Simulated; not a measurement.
# singlet H4Si2 at 6 levels

Aim: a comparison of 6 runs (HSE06/STO-3G, SVWN5/STO-3G, r2SCAN0/STO-3G, wB97X/STO-3G, BCCD(T)/STO-3G, CCSDTQ/STO-3G) of singlet H4Si2. 

The results are computed with an electronic-structure code.

## (1) Starting point

H4Si2: 6 atoms, total charge 0, spin state singlet. As SMILES of the parent species, `[SiH][SiH3]`. Geometry: a GFN2-xTB relaxation, a rough one for these elements and not checked as a minimum. That shape belongs to the parent species and isn't relaxed for this state.

Bond lengths: Si1–Si2 2.254 Å, Si1–H3 1.473 Å, Si2–H4 1.467 Å, Si2–H5 1.474 Å, Si2–H6 1.474 Å. Angles: Si1–Si2–H4 105.5°, Si1–Si2–H5 115.5°, Si1–Si2–H6 115.4°, Si2–Si1–H3 128.8°, H4–Si2–H5 107.9°, H4–Si2–H6 107.9°, H5–Si2–H6 104.3°.

## (2) A single-point energy at HSE06/STO-3G (run 1)

job.yaml reads:

```yaml
crystal:
  periodic: [false, false, false]
  atoms:
    - {symbol: Si, position_ang: [0.322720, -1.575880, 0.287350]}
    - {symbol: Si, position_ang: [-0.300130, 0.523270, -0.245660]}
    - {symbol: H, position_ang: [1.427930, -2.017820, 1.155760]}
    - {symbol: H, position_ang: [-1.456530, 0.376070, -1.136010]}
    - {symbol: H, position_ang: [0.714920, 1.325330, -0.951090]}
    - {symbol: H, position_ang: [-0.708920, 1.369020, 0.889660]}
basis:
  gaussian:
    orbitals: STO-3G
hamiltonian:
  xc: {name: HSE06}
accuracy: high
```

Command:

```bash
dft run job.yaml --threads 1 --pin off --max-ram 2610MiB --events-out events.jsonl --progress --plain --runs-dir runs
```

The program printed:

```text
Warning: RAYON_NUM_THREADS=1 ignored (pool sized by the plan → 1); use --threads N
Functional definition: HSE06
  name "HSE06"
  parameter a = 0.25
  parameter omega = 0.11/bohr
  exchange = pbe_x - a*pbe_x_sr(omega) + a*exact_x_sr(omega)
  correlation = pbe_c
388 factors; integrals over basis functions are off by at most 6.1e-9 eV
66 factors; integrals over basis functions are off by at most 7.6e-10 eV
mean field evaluation 1: about -15626.3966 eV, gradient 1.3e1 eV
mean field evaluation 2: about -15626.7134 eV, gradient 8.5e0 eV
mean field evaluation 4: about -15627.0040 eV, gradient 1.5e-1 eV
mean field evaluation 8: about -15626.9579 eV, gradient 3.1e-4 eV
mean field -15626.95788096 eV, -574.2801097927 hartree, gradient 6.5e-8 eV, S^2 0.000000; 0 other end points of the search recorded, 0 dependent functions left out
reference -15626.95788298 eV, -574.2801098669 hartree; 16, 16 occupied and 6, 6 virtual orbitals, 388 factors
Total energy: -15626.95788298 eV, -574.2801098669 hartree
```

It took 1.1 s on 1 thread of AMD EPYC 9R14 (Zen 4), shared host; peak memory 0.12 GiB.

## (3) A single-point energy at SVWN5/STO-3G (run 2)

input.yaml reads:

```yaml
crystal:
  periodic: [false, false, false]
  atoms:
    - symbol: Si
      position_ang: [0.322720, -1.575880, 0.287350]
    - symbol: Si
      position_ang: [-0.300130, 0.523270, -0.245660]
    - symbol: H
      position_ang: [1.427930, -2.017820, 1.155760]
    - symbol: H
      position_ang: [-1.456530, 0.376070, -1.136010]
    - symbol: H
      position_ang: [0.714920, 1.325330, -0.951090]
    - symbol: H
      position_ang: [-0.708920, 1.369020, 0.889660]
basis:
  gaussian:
    orbitals: STO-3G
hamiltonian:
  xc: {name: SVWN5}
accuracy: high
```

Command:

```bash
dft run input.yaml --threads 1 --pin off --max-ram 2610MiB --events-out events.jsonl --progress --plain --runs-dir runs
```

The program printed:

```text
Warning: RAYON_NUM_THREADS=1 ignored (pool sized by the plan → 1); use --threads N
Functional definition: SVWN5
  name "SVWN5"
  exchange = slater_x
  correlation = vwn5_c
388 factors; integrals over basis functions are off by at most 6.1e-9 eV
mean field evaluation 1: about -15567.2171 eV, gradient 1.5e1 eV
mean field evaluation 2: about -15567.2714 eV, gradient 1.4e1 eV
mean field evaluation 4: about -15567.8777 eV, gradient 2.7e0 eV
mean field evaluation 8: about -15567.9591 eV, gradient 3.8e-2 eV
mean field evaluation 16: about -15567.9592 eV, gradient 4.6e-6 eV
mean field -15567.95915802 eV, -572.1119467154 hartree, gradient 9.1e-9 eV, S^2 0.000000; 0 other end points of the search recorded, 0 dependent functions left out
reference -15567.95915998 eV, -572.1119467875 hartree; 16, 16 occupied and 6, 6 virtual orbitals, 388 factors
Total energy: -15567.95915998 eV, -572.1119467875 hartree
```

Wall time 0.6 s (1 thread of AMD EPYC 9R14 (Zen 4), shared host); peak memory 0.12 GiB.

Runs 3 to 5 aren't shown in full; the table further down has their settings and results.

## (4) The energy at CCSDTQ/STO-3G (run 6)

in.yaml reads:

```yaml
crystal:
  periodic: [false, false, false]
  atoms:
    - {symbol: Si, position_ang: [0.322720, -1.575880, 0.287350]}
    - {symbol: Si, position_ang: [-0.300130, 0.523270, -0.245660]}
    - {symbol: H, position_ang: [1.427930, -2.017820, 1.155760]}
    - {symbol: H, position_ang: [-1.456530, 0.376070, -1.136010]}
    - {symbol: H, position_ang: [0.714920, 1.325330, -0.951090]}
    - {symbol: H, position_ang: [-0.708920, 1.369020, 0.889660]}
basis:
  gaussian:
    orbitals: STO-3G
scf:
  omitted_lower_state_checks: [cluster_reference, increment]
correlation:
  method: ccsdtq
  frozen_orbitals: {H: 0, Si: 5}
accuracy: high
```

Command:

```bash
dft run in.yaml --threads 1 --pin off --max-ram 2610MiB --events-out events.jsonl --progress --plain --runs-dir runs
```

The program printed:

```text
Warning: RAYON_NUM_THREADS=1 ignored (pool sized by the plan → 1); use --threads N
[... 11 lines left out ...]
10 core orbitals not correlated: weight in the atoms' cores, before any rotation towards them, 1.000 or more for the frozen orbitals, at most 0.000 for the correlated occupied ones
[... 32 lines left out ...]
Total energy: -15606.15474342 eV, -573.5156085891 hartree
Checks for a lower state left out: cluster_reference, increment
```

Run time: 3 s. Hardware: 1 thread of AMD EPYC 9R14 (Zen 4), shared host.

## (5) Overview of the runs

```csv
run,level,frozen core orbitals,energy (Eh),wall time
1,HSE06/STO-3G,–,-574.280110,1.1 s
2,SVWN5/STO-3G,–,-572.111947,0.6 s
3,r2SCAN0/STO-3G,–,-574.493237,1.9 s
4,wB97X/STO-3G,–,-574.517382,3.6 s
5,BCCD(T)/STO-3G,10,-573.515190,0.2 s
6,CCSDTQ/STO-3G,10,-573.515609,3 s
```

## (6) Summary of results

| quantity | value |
| --- | --- |
| run 6: total energy | -573.51561 Eh |
| run 6: correlation energy (10 core orbitals frozen) | -105.2 mEh |
| run 6: T1 diagnostic | 0.009 |

**Reading.** Totals of different functionals can't be ranked against each other. All runs together took 10 s, the longest 3.6 s.
